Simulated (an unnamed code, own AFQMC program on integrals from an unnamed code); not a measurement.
**The Si3–Cl4 bond of CH2ClNSi, singlet, worked out**

```xyz
6

N     0.7192   -2.1966    0.8753
C     0.4158   -1.1527    0.4719
Si   -0.0510    0.5257   -0.1676
Cl   -1.9058    0.3863   -1.0350
H     0.9587    0.9201   -1.1790
H    -0.0949    1.4532    0.9881
```

The molecule and both fragments are relaxed with PBE0/def2-SVP; the fragments keep their bonds.

Basis def2-TZVP. Noble-gas cores (and the filled d shells of Ga–Kr and In–Xe) are frozen. The unnamed code and our own AFQMC program on the same integrals; the CISD trial comes from CCSD amplitudes, and released means the phaseless constraint is let go. ± is one standard error of the sampling.

Total energies in eV. CBS is CCSD(T) at the limit of def2-TZVPP/QZVPP (extrapolated itself); the highest rung of each member is named.

Cautions: CH₂ClNSi (singlet): the released value is read at 1.00 1/Eh with a noise of 13 meV, more than in the cases checked (meV from the phaseless value at times in 1/Eh: -17 ± 11 at 0.24, -10 ± 11 at 0.50, -26 ± 13 at 1.00); CH₂NSi (doublet): unrestricted determinant slightly spin contaminated (⟨S²⟩ 0.84 against 0.75), the released value is read at 1.00 1/Eh (meV from the phaseless value at times in 1/Eh: -10 ± 8 at 0.24, -15 ± 8 at 0.50, -14 ± 6 at 1.00).

```tsv
member	count	CCSD(T)/def2-TZVP	highest rung in def2-TZVP	which	CCSD(T)/CBS
CH₂NSi, doublet	+1	-10418.9222	-10418.9830 ± 0.0060	released AFQMC	-10420.7276
Cl (doublet)	+1	-12508.0402	-12508.0635	CCSDTQ	-12509.3582
CH₂ClNSi, singlet	-1	-22931.5724	-22931.6507 ± 0.0127	released AFQMC	-22934.9131
```

Question: Work out the best estimate of the bond energy: the CCSD(T)/CBS difference plus the step from CCSD(T) to the highest rung.

Answer: Sums with the counts: CCSD(T)/CBS 4.8273 eV, highest rung 4.6042 eV, CCSD(T)/def2-TZVP 4.6100 eV. The step is 4.6042 − 4.6100 = -0.0058 eV, so the best estimate is 4.8273 + (-0.0058) = 4.8215 eV = 465.2 kJ/mol, with sampling noise 0.014 eV. The step is under twice that noise, so its sign is open. The basis set is worth 0.217 eV of it. Zero-point, core-correlation and spin–orbit terms aren't in it. Past Ne the Hartree–Fock part of each CBS total tends to overshoot, since the cores don't follow the formula; that largely cancels in the difference.

Best estimates are given only where the step beyond CCSD(T) is under 0.3 eV and no member's determinant is very poor (T1 over 0.05, or 0.07 for open shells, ⟨S²⟩ too high by 0.3, two states mixed), so the hardest cases are missing from such tables.

CCSDT and higher add their correlation energy to the determinant of the CCSD(T) run, since their own runs factorise the integrals more tightly (a shift of under 2 meV). Each member of a difference takes its own highest rung, so a best estimate needn't equal the limit plus the step of one row. Released energies are given only where the last usable release times agree within the noise; a slower fall can still hide under it.

Timing: 16 timed runs behind this (inputs of 5 to 6 atoms), on one thread of AMD EPYC 7R13 (Zen 3), plus one NVIDIA H100 GPU for 4 of the runs. For example: PBE/def2-TZVP in the unnamed code (2 runs), 2.6 to 4.8 s each on one thread; PBE0/def2-TZVP in the unnamed code (2 runs), 3.6 to 6.5 s each on one thread; CCSD(T)/def2-TZVP in the unnamed code (2 runs), 4.2 to 6 s each on one NVIDIA H100 GPU, with one thread. The hosts and some GPUs were shared, and the unnamed code was a development build.
